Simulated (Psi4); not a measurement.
# SiH2O2 (SMILES O[Si]O): r2SCAN/cc-pVDZ (sweep point 1)

What is the vertical ionisation energy of SiH2O2 at r2SCAN/cc-pVDZ (sweep point 1)? 

The calculation is run with Psi4 1.11.

**1. The system as given**

SiH2O2: 5 atoms, total charge 0, spin state singlet. As SMILES, `O[Si]O`. The shape is that of a PBE0-D4/def2-TZVP optimisation. This is one conformer, not always the lowest.

Bond lengths: O1–Si2 1.642 Å, Si2–O3 1.663 Å, O1–H4 0.964 Å, O3–H5 0.960 Å. Angles: O1–Si2–O3 99.4°, Si2–O1–H4 117.5°, Si2–O3–H5 116.1°.

**2. The energy at r2SCAN/cc-pVDZ (sweep point 1)**

Input file h2o2si.in:

```
memory 1.6 GB

molecule system {
  O     -1.443200    -0.105600    -0.275000
  Si    -0.212000    -0.791300     0.567700
  O      1.036000     0.187500     0.068600
  H     -1.231900     0.648900    -0.836100
  H      1.901100    -0.013100     0.433400
  symmetry c1
}

set {
  puream               true
  scf_type             pk
  dft_radial_points    99
  dft_spherical_points 590
}

result, w = energy("r2scan/cc-pVDZ", return_wfn=True)
```

On the command line:

```console
psi4 -n 1 h2o2si.in h2o2si.out
```

h2o2si.out:

```text
[...]
  Running in c1 symmetry.
[...]
  Nuclear repulsion =  103.646253627355790
[...]
  Multiplicity = 1
[...]
  Nalpha       = 16
  Nbeta        = 16
[...]
    Number of basis functions: 56
[...]
   @RKS iter   1:  -440.79198428934984   -2.07775e-01   1.61137e-02 DIIS/ADIIS
[...]
   @RKS iter   9:  -441.09670950806759   -7.81279e-09   1.97963e-07 DIIS
[...]
    Orbital Energies [Eh]
    ---------------------
    Doubly Occupied:
       1A    -65.869916     2A    -18.977144     3A    -18.972520
       4A     -5.230959     5A     -3.575494     6A     -3.573667
       7A     -3.569310     8A     -0.986651     9A     -0.960475
      10A     -0.528981    11A     -0.486861    12A     -0.363563
      13A     -0.336717    14A     -0.324445    15A     -0.292960
      16A     -0.218890
[...]
  @RKS Final Energy:  -441.09670950806759
   => Energetics <=
    Nuclear Repulsion Energy =            103.6462536273557902
    One-Electron Energy =                -816.0559449687817732
    Two-Electron Energy =                 310.1202547889283778
    DFT Exchange-Correlation Energy =     -38.8072729555700207
    Empirical Dispersion Energy =           0.0000000000000000
    VV10 Nonlocal Energy =                  0.0000000000000000
    Total Energy =                       -441.0967095080675904
[...]
 Multipole Moments:
 ------------------------------------------------------------------------------------
     Multipole            Electronic (a.u.)      Nuclear  (a.u.)        Total (a.u.)
 ------------------------------------------------------------------------------------
 L = 1.  Multiply by 2.5417464519 to convert [e a0] to [Debye]
 Dipole X            :         -0.3050029            0.9827718            0.6777689
 Dipole Y            :         -0.8432095            1.2000747            0.3568653
 Dipole Z            :          0.6103974           -0.7406014           -0.1302040
 Magnitude           :                                                    0.7769663
[...]
```

Run time: 14 s. Hardware: 1 thread of Intel Xeon Platinum 8488C (Sapphire Rapids), shared host; peak memory 1.4 GiB.

**3. The doublet cation, same level**

Input file h2o2si.inp:

```
memory 1.6 GB

molecule {
  1 2
  O     -1.443200    -0.105600    -0.275000
  Si    -0.212000    -0.791300     0.567700
  O      1.036000     0.187500     0.068600
  H     -1.231900     0.648900    -0.836100
  H      1.901100    -0.013100     0.433400
  symmetry c1
}

set basis cc-pVDZ
set reference uks
set puream true
set scf_type pk
set dft_radial_points 99
set dft_spherical_points 590
set maxiter 150

energy_value = energy("r2scan")
```

On the command line:

```console
psi4 -i h2o2si.inp -o h2o2si.out -n 1
```

h2o2si.out:

```text
[...]
  Running in c1 symmetry.
[...]
  Nuclear repulsion =  103.646253627355790
[...]
  Multiplicity = 2
[...]
  Nalpha       = 16
  Nbeta        = 15
[...]
    Number of basis functions: 56
[...]
   @UKS iter   1:  -440.46119688934743    1.23012e-01   1.52563e-02 ADIIS/DIIS
[...]
   @UKS iter  11:  -440.75598100325351   -3.93879e-09   1.99213e-07 DIIS
[...]
   @S^2 Observed:                7.560719600E-01
[...]
    Orbital Energies [Eh]
    ---------------------
    Alpha Occupied:
       1A    -66.221692     2A    -19.267063     3A    -19.234819
       4A     -5.576464     5A     -3.921399     6A     -3.920043
       7A     -3.917604     8A     -1.260322     9A     -1.222498
      10A     -0.800999    11A     -0.749515    12A     -0.652063
      13A     -0.599660    14A     -0.574818    15A     -0.548871
      16A     -0.547973
    Alpha Virtual:
      17A     -0.346644    18A     -0.250009    19A     -0.181022
      20A     -0.106177    21A     -0.081111    22A      0.039699
      23A      0.085255    24A      0.113444    25A      0.122634
[...]
  @UKS Final Energy:  -440.75598100325351
   => Energetics <=
    Nuclear Repulsion Energy =            103.6462536273557902
    One-Electron Energy =                -806.7451771344804001
    Two-Electron Energy =                 300.8312277810719024
    DFT Exchange-Correlation Energy =     -38.4882852772007951
    Empirical Dispersion Energy =           0.0000000000000000
    VV10 Nonlocal Energy =                  0.0000000000000000
    Total Energy =                       -440.7559810032535097
[...]
 Multipole Moments:
 ------------------------------------------------------------------------------------
     Multipole            Electronic (a.u.)      Nuclear  (a.u.)        Total (a.u.)
 ------------------------------------------------------------------------------------
 L = 1.  Multiply by 2.5417464519 to convert [e a0] to [Debye]
 Dipole X            :         -0.1704544            0.9827718            0.8123174
 Dipole Y            :         -1.7309206            1.2000747           -0.5308459
 Dipole Z            :          1.3596583           -0.7406014            0.6190569
 Magnitude           :                                                    1.1510379
[...]
```

Run time: 23 s. Hardware: 1 thread of Intel Xeon Platinum 8488C (Sapphire Rapids), shared host; peak memory 1.4 GiB.

**4. Outcome**

At r2SCAN/cc-pVDZ (sweep point 1):

| quantity | value |
| --- | --- |
| singlet SiH2O2: total energy | -441.09671 Eh |
| singlet SiH2O2: dipole moment | 1.97 D |
| singlet SiH2O2: HOMO energy | -5.96 eV |
| singlet SiH2O2: LUMO energy | -1.54 eV |
| singlet SiH2O2: HOMO–LUMO gap | 4.41 eV |
| doublet cation: total energy | -440.75598 Eh |
| doublet cation: HOMO energy (highest over α and β) | -14.90 eV |
| doublet cation: LUMO energy (lowest over α and β) | -12.26 eV |
| doublet cation: ⟨S²⟩ | 0.756 |
| vertical ionisation energy (to the doublet cation) | 9.272 eV |

In words: Removing an electron at fixed nuclei costs 9.27 eV (895 kJ/mol). The negative HOMO energy of the first species, 5.96 eV, lies 3.32 eV below that difference.
